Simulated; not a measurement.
Input for the program: R-PBE/def2-TZVPPD on C2H3N (SMILES CC#N). Files ending in .json are basis or fitting sets from the Basis Set Exchange.

Input:
```yaml
crystal:
  periodic: [false, false, false]
  atoms:
    - {symbol: C, position_ang: [0.55616135, -1.07703585, 3.90303129]}
    - {symbol: C, position_ang: [0.23253729, -0.63531213, 2.56219709]}
    - {symbol: N, position_ang: [-0.02277892, -0.28667526, 1.50416376]}
    - {symbol: H, position_ang: [1.44152401, -1.71341564, 3.88126137]}
    - {symbol: H, position_ang: [0.75405391, -0.21486549, 4.54085721]}
    - {symbol: H, position_ang: [-0.27787297, -1.64296016, 4.31948717]}
basis:
  gaussian:
    orbitals: def2-TZVPPD.json
hamiltonian:
  xc: {name: PBE}
scf: {lower_state_search: off}
```

**Question.** What total energy does the run end on?

**Answer.** -132.6357 hartree.
